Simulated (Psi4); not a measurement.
# DLPNO-MP2/6-311+G(d,p) (density fitting, density fitting for correlation, pno convergence loose, sweep point 1) run of BH3 (borane)

Aim: the energy change on altering one bond length of BH3 (borane) at DLPNO-MP2/6-311+G** (density fitting, density fitting for correlation, pno convergence loose, sweep point 1), from 2 runs. 

Program for the calculation: Psi4 1.11.

## Step 1: The structure to begin with

The species is BH3 (4 atoms), meant as a singlet with charge 0. As SMILES, `B`. The shape is that of a PBE0-D4/def2-TZVP optimisation.

Bond lengths: B1–H2 1.193 Å, B1–H3 1.193 Å, B1–H4 1.193 Å. Angles: H2–B1–H3 120.0°, H2–B1–H4 120.0°, H3–B1–H4 120.0°.

## Step 2: A single-point energy at DLPNO-MP2/6-311+G(d,p) (density fitting, density fitting for correlation, pno convergence loose, sweep point 1)

Input file input.in:

```
memory 1600 MB

molecule geom {
  0 1
  B      0.013900    -0.015100    -0.005100
  H      0.982200     0.381700     0.568800
  H     -0.276200    -1.171800     0.043000
  H     -0.664400     0.744900    -0.626900
  units angstrom
  symmetry c1
}

set globals {
  basis 6-311+G**
  reference rhf
  puream true
  scf_type df
  num_frozen_docc 1
  pno_convergence loose
}

energy("dlpno-mp2")
```

Launch:

```sh
$ psi4 -i input.in -o input.out -n 1
```

input.out:

```text
[...]
  Running in c1 symmetry.
[...]
  Nuclear repulsion =    7.418838234776623
[...]
  Multiplicity = 1
[...]
  Nalpha       = 4
  Nbeta        = 4
[...]
    Number of basis functions: 40
[...]
   @DF-RHF iter   1:   -26.38990825934825   -7.35484e-01   2.18793e-03 DIIS/ADIIS
[...]
    Orbital Energies [Eh]
    ---------------------
    Doubly Occupied:
       1A     -7.614005     2A     -0.703868     3A     -0.497658
       4A     -0.497647
[...]
  @DF-RHF Final Energy:   -26.39701368008248
   => Energetics <=
    Nuclear Repulsion Energy =              7.4188382347766231
    One-Electron Energy =                 -49.0053464332578130
    Two-Electron Energy =                  15.1894945183987069
    Total Energy =                        -26.3970136800824839
[...]
 Multipole Moments:
 ------------------------------------------------------------------------------------
     Multipole            Electronic (a.u.)      Nuclear  (a.u.)        Total (a.u.)
 ------------------------------------------------------------------------------------
 L = 1.  Multiply by 2.5417464519 to convert [e a0] to [Debye]
 Dipole X            :          0.0001098           -0.0000804            0.0000294
 Dipole Y            :         -0.0000964            0.0000804           -0.0000160
 Dipole Z            :         -0.0002347            0.0001608           -0.0000739
 Magnitude           :                                                    0.0000811
[...]
  @LMP2 iter   3:  -0.097758906490 -7.089e-08  3.496e-07
[...]
```

Run time: 2.1 s. Hardware: 1 thread of Intel Xeon Platinum 8259CL at 2.50GHz (Skylake/Cascade Lake), shared host; peak memory 0.19 GiB.

## Step 3: The distorted shape, same level

Input file input.in:

```
memory 1.6 GB

molecule m {
  B      0.556533    -0.623092     0.492334
  H      1.524833    -0.226292     1.066234
  H      0.266433    -1.779792     0.540434
  H     -0.664400     0.744900    -0.626900
  units angstrom
  symmetry c1
}

set {
  basis 6-311+G**
  puream true
  scf_type df
  num_frozen_docc 1
  pno_convergence loose
}

E, wfn = energy('dlpno-mp2', return_wfn=True)
```

Launch:

```sh
$ psi4 -i input.in -o input.out -n 1
```

input.out:

```text
[...]
  Running in c1 symmetry.
[...]
  Nuclear repulsion =    6.282354270808279
[...]
  Multiplicity = 1
[...]
  Nalpha       = 4
  Nbeta        = 4
[...]
    Number of basis functions: 40
[...]
   @DF-RHF iter   1:   -26.25915750119555   -7.88113e-01   2.04900e-03 DIIS/ADIIS
[...]
    Orbital Energies [Eh]
    ---------------------
    Doubly Occupied:
       1A     -7.710958     2A     -0.709788     3A     -0.540699
       4A     -0.364665
[...]
  @DF-RHF Final Energy:   -26.26867763119846
   => Energetics <=
    Nuclear Repulsion Energy =              6.2823542708082787
    One-Electron Energy =                 -46.4498445365309749
    Two-Electron Energy =                  13.8988126345242371
    Total Energy =                        -26.2686776311984609
[...]
 Multipole Moments:
 ------------------------------------------------------------------------------------
     Multipole            Electronic (a.u.)      Nuclear  (a.u.)        Total (a.u.)
 ------------------------------------------------------------------------------------
 L = 1.  Multiply by 2.5417464519 to convert [e a0] to [Debye]
 Dipole X            :          0.9008420           -0.4363438            0.4644982
 Dipole Y            :         -1.0093200            0.4888908           -0.5204292
 Dipole Z            :          0.8255190           -0.3997637            0.4257553
 Magnitude           :                                                    0.8172348
[...]
  @LMP2 iter   3:  -0.102744469316 -1.028e-07  3.902e-07
[...]
```

Run time: 2.1 s. Hardware: 1 thread of Intel Xeon Platinum 8259CL at 2.50GHz (Skylake/Cascade Lake), shared host; peak memory 0.19 GiB.

## Step 4: Results

Level: DLPNO-MP2/6-311+G** (density fitting, density fitting for correlation, pno convergence loose, sweep point 1), 1 core orbital frozen.

| quantity | value |
| --- | --- |
| first shape: total energy | -26.49477 Eh |
| first shape: HOMO energy (Hartree–Fock orbitals) | -13.54 eV |
| first shape: LUMO energy (Hartree–Fock orbitals) | 1.01 eV |
| first shape: HOMO–LUMO gap (Hartree–Fock orbitals) | 14.56 eV |
| first shape: correlation energy (1 core orbital frozen) | -97.8 mEh |
| distorted shape: total energy | -26.37143 Eh |
| distorted shape: HOMO energy (Hartree–Fock orbitals) | -9.92 eV |
| distorted shape: LUMO energy (Hartree–Fock orbitals) | 0.61 eV |
| distorted shape: HOMO–LUMO gap (Hartree–Fock orbitals) | 10.53 eV |
| distorted shape: correlation energy (1 core orbital frozen) | -102.7 mEh |
| energy change with the B1–H4 bond stretched from 1.193 to 2.148 Å | 3.356 eV |

What this shows: With the B1–H4 bond stretched from 1.193 to 2.148 Å the energy rises by 3.36 eV (77 kcal/mol). The first shape isn't relaxed at this level, so the change isn't measured from a minimum. A restricted reference can't describe the breaking bond well at this length.
